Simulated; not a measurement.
# Pulling the pair apart

The pair of CO (SMILES [C-]#[O+], atoms 1–2) and CS2 (SMILES S=C=S, atoms 3–5), both closed shells, in one local arrangement (a lower one may exist), relaxed at PBE0-D4/def2-TZVP:

```xyz
5
angstrom
C -0.3257 0.4797 -2.2225
O 0.2399 -0.4809 -2.0815
S 0.8151 -1.3295 1.5273
C 0.0287 0.0004 1.4393
S -0.7579 1.3304 1.3375
```

CS2 is shifted rigidly along the line between the mean atom positions of the two fragments (negative: closer). Counterpoise interaction energies in kcal/mol. Basis: def2-TZVPPD; cores frozen in the correlated methods.

```csv
shift (Å),PBE-D4,MP2,wB97M-V
-0.37,-0.87,-0.51,-0.36
-0.18,-1.23,-0.91,-0.77
0.00,-1.29,-1.00,-0.86
0.18,-1.20,-0.94,-0.81
0.44,-0.98,-0.77,-0.67
0.92,-0.59,-0.47,-0.42
1.84,-0.19,-0.17,-0.15
3.69,-0.02,-0.03,-0.03
```

(1) What does CCSD(T) give at these shifts? (Judge from chemistry; the value comes from the calculation.)

The T1 diagnostic stays at or below 0.021.

## Answers

(1) By the calculation: 0.03, -0.52, -0.71, -0.72, -0.62, -0.39, -0.14, -0.03 kcal/mol. For zero shift, CCSD(T) at an estimated basis limit (MP2 extrapolated from triple and quadruple zeta, plus CCSD(T) − MP2 in triple zeta) gives -0.94 kcal/mol. These are counterpoise interaction energies, counted from the two frozen fragments.

For scale, one of the runs: CCSD(T)/def2-TZVPPD, 216 basis functions, launched by `dft run in.yaml --threads 4 --pin off --events-out ev --progress --plain --max-ram 9574MiB`. Time: 31 s of wall clock on 4 CPU threads of an Intel Xeon Platinum 8488C; the host was shared. Peak host memory: 3.1 GiB.
